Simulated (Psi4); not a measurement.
# M06-L/6-31G(d) (spherical functions) run of C6H12 (SMILES C1CCCCC1)

What is the energy change on altering one bond length of C6H12 at M06-L/6-31G* (spherical functions)? 

The calculation is run with Psi4 1.11.

### Step 1. The system as given

C6H12 has 18 atoms, charge 0, and is taken as a singlet. As SMILES, `C1CCCCC1`. Geometry: relaxed at PBE0-D4/def2-TZVP. This is one conformer, not always the lowest.

Some bond lengths: C1–C2 1.523 Å, C2–C3 1.523 Å, C3–C4 1.523 Å, C4–C5 1.523 Å, C1–C6 1.523 Å, C5–C6 1.523 Å, C1–H7 1.098 Å, C1–H8 1.094 Å, C2–H9 1.094 Å, C2–H10 1.098 Å, C3–H11 1.098 Å, C3–H12 1.094 Å, C4–H13 1.094 Å, C4–H14 1.098 Å, C5–H15 1.094 Å, C5–H16 1.098 Å. Some angles: C1–C2–C3 111.4°, C2–C1–C6 111.3°, C2–C3–C4 111.4°, C3–C4–C5 111.3°, C4–C5–C6 111.4°, C1–C6–C5 111.4°, C1–C2–H9 110.3°, C1–C2–H10 109.1°, C3–C2–H9 110.3°, C3–C2–H10 109.1°.

### Step 2. Energy and gradient at M06-L/6-31G(d) (spherical functions)

input.dat

```
memory 2200 mb

molecule {
  C
  C 1 R2
  C 2 R3 1 A3
  C 3 R4 2 A4 1 D4
  C 4 R5 3 A5 2 D5
  C 5 R6 4 A6 3 D6
  H 1 R7 2 A7 3 D7
  H 1 R8 7 A8 6 D8
  H 2 R9 3 A9 4 D9
  H 2 R10 9 A10 3 D10
  H 3 R11 2 A11 9 D11
  H 3 R12 11 A12 4 D12
  H 4 R13 5 A13 6 D13
  H 4 R14 13 A14 5 D14
  H 5 R15 6 A15 1 D15
  H 5 R16 15 A16 6 D16
  H 6 R17 5 A17 15 D17
  H 6 R18 17 A18 1 D18

  R2 = 1.522984
  R3 = 1.522974
  A3 = 111.3531
  R4 = 1.522986
  A4 = 111.3529
  D4 = -55.07472
  R5 = 1.522984
  A5 = 111.34774
  D5 = 55.07173
  R6 = 1.522974
  A6 = 111.3531
  D6 = -55.07183
  R7 = 1.097596
  A7 = 109.0952
  D7 = -65.39161
  R8 = 1.094251
  A8 = 106.47732
  D8 = -119.08179
  R9 = 1.094242
  A9 = 110.34655
  D9 = -177.97446
  R10 = 1.097603
  A10 = 106.48215
  D10 = 118.25908
  R11 = 1.097604
  A11 = 109.08868
  D11 = -57.52447
  R12 = 1.094241
  A12 = 106.48272
  D12 = 119.08312
  R13 = 1.094251
  A13 = 110.3443
  D13 = -177.96199
  R14 = 1.097596
  A14 = 106.47732
  D14 = 118.26297
  R15 = 1.094242
  A15 = 110.34655
  D15 = 177.97446
  R16 = 1.097603
  A16 = 106.48215
  D16 = -118.25908
  R17 = 1.097604
  A17 = 109.08868
  D17 = 57.52447
  R18 = 1.094241
  A18 = 106.48272
  D18 = -119.08312
  symmetry c1
}

set {
  basis                6-31G*
  puream               true
  e_convergence        1e-09
  d_convergence        1e-08
  scf_type             pk
  dft_radial_points    99
  dft_spherical_points 590
}

e, wfn = gradient("m06-l", return_wfn=True)
oeprop(wfn, "LOWDIN_CHARGES", "MULLIKEN_CHARGES", "MAYER_INDICES")
```

On the command line:

```console
$ psi4 -n 1 input.dat output.dat
```

output.dat:

```text
[...]
  Running in c1 symmetry.
[...]
  Nuclear repulsion =  256.997833298386126
[...]
  Multiplicity = 1
[...]
  Nalpha       = 24
  Nbeta        = 24
[...]
    Number of basis functions: 108
[...]
   @RKS iter   1:  -235.32042123138558   -9.12853e-02   8.75330e-03 ADIIS/DIIS
[...]
   @RKS iter   9:  -235.83147519344826   -6.16751e-12   9.38769e-09 DIIS
[...]
    Orbital Energies [Eh]
    ---------------------
    Doubly Occupied:
       1A    -10.043264     2A    -10.043234     3A    -10.043231
       4A    -10.043129     5A    -10.043127     6A    -10.043046
       7A     -0.790785     8A     -0.701630     9A     -0.701627
      10A     -0.566546    11A     -0.566541    12A     -0.508461
      13A     -0.438803    14A     -0.400028    15A     -0.395873
      16A     -0.395866    17A     -0.340172    18A     -0.340170
      19A     -0.337484    20A     -0.303071    21A     -0.303059
      22A     -0.277500    23A     -0.262926    24A     -0.262924
[...]
  @RKS Final Energy:  -235.83147519344826
   => Energetics <=
    Nuclear Repulsion Energy =            256.9978332983861264
    One-Electron Energy =                -825.0277213920951453
    Two-Electron Energy =                 369.3511567271881972
    DFT Exchange-Correlation Energy =     -37.1527438269274271
    Empirical Dispersion Energy =           0.0000000000000000
    VV10 Nonlocal Energy =                  0.0000000000000000
    Total Energy =                       -235.8314751934482558
[...]
 Multipole Moments:
 ------------------------------------------------------------------------------------
     Multipole            Electronic (a.u.)      Nuclear  (a.u.)        Total (a.u.)
 ------------------------------------------------------------------------------------
 L = 1.  Multiply by 2.5417464519 to convert [e a0] to [Debye]
 Dipole X            :         -0.0000003            0.0000003            0.0000000
 Dipole Y            :          0.0000001           -0.0000001            0.0000000
 Dipole Z            :          0.0000002           -0.0000002            0.0000000
 Magnitude           :                                                    0.0000000
[...]
  -Total Gradient:
     Atom            X                  Y                   Z
    ------   -----------------  -----------------  -----------------
       1        0.001866095574     0.000472811722    -0.001228935870
       2       -0.000666482650     0.001788367121     0.001227703462
       3        0.001853408724    -0.000956728828     0.000894398506
       4       -0.001866134831    -0.000472795555     0.001228933149
       5        0.000666446675    -0.001788367222    -0.001227717488
       6       -0.001853339806     0.000956724634    -0.000894386743
       7       -0.002566876596     0.001050659110     0.001025658365
       8       -0.000393665333    -0.002476361437     0.001189369231
       9       -0.001805472957    -0.001749998514    -0.001187808153
      10        0.002323244869    -0.001510703587    -0.001032755745
      11       -0.002569622674     0.001337843971     0.000591816343
      12       -0.000397093700     0.000214762324    -0.002744252492
[...]
  Mulliken Charges: (a.u.)
   Center  Symbol    Alpha    Beta     Spin     Total
       1     C     3.15199  3.15199  0.00000 -0.30398
       2     C     3.15202  3.15202  0.00000 -0.30404
       3     C     3.15202  3.15202  0.00000 -0.30404
       4     C     3.15199  3.15199  0.00000 -0.30398
       5     C     3.15202  3.15202  0.00000 -0.30404
       6     C     3.15202  3.15202  0.00000 -0.30404
       7     H     0.42696  0.42696  0.00000  0.14607
       8     H     0.42103  0.42103  0.00000  0.15793
       9     H     0.42102  0.42102  0.00000  0.15795
      10     H     0.42696  0.42696  0.00000  0.14608
      11     H     0.42696  0.42696  0.00000  0.14608
[...]
```

It took 2.6 min on 1 thread of AMD EPYC 7R43 (Zen 3), shared host; peak memory 1.1 GiB.

### Step 3. The distorted shape: the energy at M06-L/6-31G(d) (spherical functions)

job.json

```json
{
  "schema_name": "qcschema_input",
  "schema_version": 1,
  "molecule": {
    "schema_name": "qcschema_molecule",
    "schema_version": 2,
    "symbols": ["C", "C", "C", "C", "C", "C", "H", "H", "H", "H", "H", "H", "H", "H", "H", "H", "H", "H"],
    "geometry": [-1.3451354, 2.32156823, -0.68212499, 1.34298111, 2.57855208, 0.31336383, 2.69320933, 0.03724839, 0.35299139, 1.2037272, -1.917541, 1.85075052, -1.48438932, -2.17452486, 0.8552617, -2.83461753, 0.36677883, 0.81563414, -1.27905168, 1.74455925, -2.67331051, -2.30781858, 4.15099319, -0.63325667, 2.40461035, 3.9390793, -0.82583866, 1.28239649, 3.34459036, 2.23993962, 2.99958117, -0.83811243, -2.17894871, 4.5956911, 0.24602533, 1.13582934, 2.16641038, -3.74696597, 1.80188221, 1.13764347, -1.34053203, 3.84193604, -2.54601856, -3.53505208, 1.9944642, -1.4238047, -2.94056314, -1.07131409, -3.07028528, 1.04012605, 2.76326147, -4.73709931, 0.15800189, 0.0327962],
    "molecular_charge": 0,
    "molecular_multiplicity": 1,
    "fix_symmetry": "c1"
  },
  "driver": "energy",
  "model": {
    "method": "m06-l",
    "basis": "6-31G*"
  },
  "keywords": {
    "puream": true,
    "e_convergence": 1e-09,
    "d_convergence": 1e-08,
    "scf_type": "pk",
    "dft_radial_points": 99,
    "dft_spherical_points": 590,
    "scf_properties": ["MAYER_INDICES", "LOWDIN_CHARGES", "QUADRUPOLE"]
  }
}
```

On the command line:

```console
$ psi4 --qcschema job.json -n 1 --memory 2200MB
```

stdout:

```text
[...]
  Running in c1 symmetry.
[...]
  Nuclear repulsion =  255.719805374676696
[...]
  Multiplicity = 1
[...]
  Nalpha       = 24
  Nbeta        = 24
[...]
    Number of basis functions: 108
[...]
   @RKS iter   1:  -235.26723856842486   -1.44860e-01   8.84717e-03 ADIIS/DIIS
[...]
   @RKS iter  12:  -235.79668657120865   -2.64322e-12   5.38430e-09 DIIS
[...]
    Orbital Energies [Eh]
    ---------------------
    Doubly Occupied:
       1A    -10.073608     2A    -10.047369     3A    -10.047351
       4A    -10.044384     5A    -10.044130     6A    -10.044091
       7A     -0.791321     8A     -0.703905     9A     -0.699618
      10A     -0.569107    11A     -0.562241    12A     -0.501174
      13A     -0.440880    14A     -0.401889    15A     -0.397720
      16A     -0.385370    17A     -0.342804    18A     -0.342274
      19A     -0.340369    20A     -0.305281    21A     -0.291685
      22A     -0.270219    23A     -0.265563    24A     -0.264835
[...]
  @RKS Final Energy:  -235.79668657120865
   => Energetics <=
    Nuclear Repulsion Energy =            255.7198053746766959
    One-Electron Energy =                -822.4178149369779476
    Two-Electron Energy =                 367.9574213677609578
    DFT Exchange-Correlation Energy =     -37.0560983766684089
    Empirical Dispersion Energy =           0.0000000000000000
    VV10 Nonlocal Energy =                  0.0000000000000000
    Total Energy =                       -235.7966865712086530
[...]
 Multipole Moments:
 ------------------------------------------------------------------------------------
     Multipole            Electronic (a.u.)      Nuclear  (a.u.)        Total (a.u.)
 ------------------------------------------------------------------------------------
 L = 1.  Multiply by 2.5417464519 to convert [e a0] to [Debye]
 Dipole X            :         -0.0849892            0.0300311           -0.0549581
 Dipole Y            :          0.1405388           -0.0858039            0.0547350
 Dipole Z            :          0.4032470           -0.2481828            0.1550642
 Magnitude           :                                                    0.1733817
 L = 2.  Multiply by 1.3450342976 to convert [e a0^2] to [Debye ang]
 Quadrupole XX       :       -255.9611263          225.9630195          -29.9981068
 Quadrupole XY       :         -2.5584517            2.7489401            0.1904884
[...]
```

The result, in JSON:

```text
{
 "driver": "energy",
 "model": {
  "method": "m06-l",
  "basis": "6-31G*"
 },
 "success": true,
 "return_result": -235.79668657120865,
 "properties": {
  "calcinfo_nbasis": 108,
  "calcinfo_nmo": 108,
  "calcinfo_nalpha": 24,
  "calcinfo_nbeta": 24,
  "calcinfo_natom": 18,
  "nuclear_repulsion_energy": 255.7198053746767,
  "return_energy": -235.79668657120865,
  "scf_one_electron_energy": -822.417814936978,
  "scf_two_electron_energy": 367.95742136776096,
  "scf_xc_energy": -37.05609837666841,
  "scf_dipole_moment": [-0.054958089312174385, 0.05473496509901819, 0.15506424266162078],
  "scf_total_energy": -235.79668657120865,
  "scf_iterations": 12
 }
}
```

Run time: 3.3 min. Hardware: 1 thread of AMD EPYC 7R43 (Zen 3), shared host; peak memory 1 GiB.

### Step 4. Outcome

Level: M06-L/6-31G* (spherical functions).

| quantity | value |
| --- | --- |
| first shape: total energy | -235.83148 Eh |
| first shape: dipole moment | 0.00 D |
| first shape: HOMO energy | -7.15 eV |
| first shape: LUMO energy | 2.35 eV |
| first shape: HOMO–LUMO gap | 9.50 eV |
| first shape: largest force on an atom | 0.152 eV/Å |
| distorted shape: total energy | -235.79669 Eh |
| distorted shape: dipole moment | 0.44 D |
| distorted shape: HOMO energy | -7.21 eV |
| distorted shape: LUMO energy | 1.13 eV |
| distorted shape: HOMO–LUMO gap | 8.34 eV |
| energy change with the C3–H11 bond stretched from 1.098 to 1.427 Å | 0.947 eV |

In words: With the C3–H11 bond stretched from 1.098 to 1.427 Å the energy rises by 0.95 eV (21.8 kcal/mol). The first shape isn't relaxed at this level, so the change isn't measured from a minimum.
